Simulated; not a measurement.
Width of the whole s-p valence band of rock-salt LiF at several levels of theory

No measured value is used here.

```tsv
level (code)	value (eV)	cell (Å³/atom)
PBE	19.97	8.16
PBE-D3(BJ)	20.03	8.00
r²SCAN-D4	___	7.88
dielectric-dependent PBE hybrid	23.08	8.16
Hartree–Fock	26.22	8.16
```

Problem. Complete the blanks.

Solution. 
- r²SCAN-D4, value (eV): 21.20

Widths are read from band energies on the run's k points.  The dielectric-dependent PBE hybrid took an exact-exchange fraction of 0.486 (1/ε∞ as computed). Values are at the measured cell; PBE-D3(BJ) at the level's own relaxed cell; r²SCAN-D4 at the level's own relaxed cell. Cutoffs and k meshes differ between the levels. The program's density-functional and Hartree–Fock values are scalar-relativistic unless marked +SOC, with PAW data made under PBE.
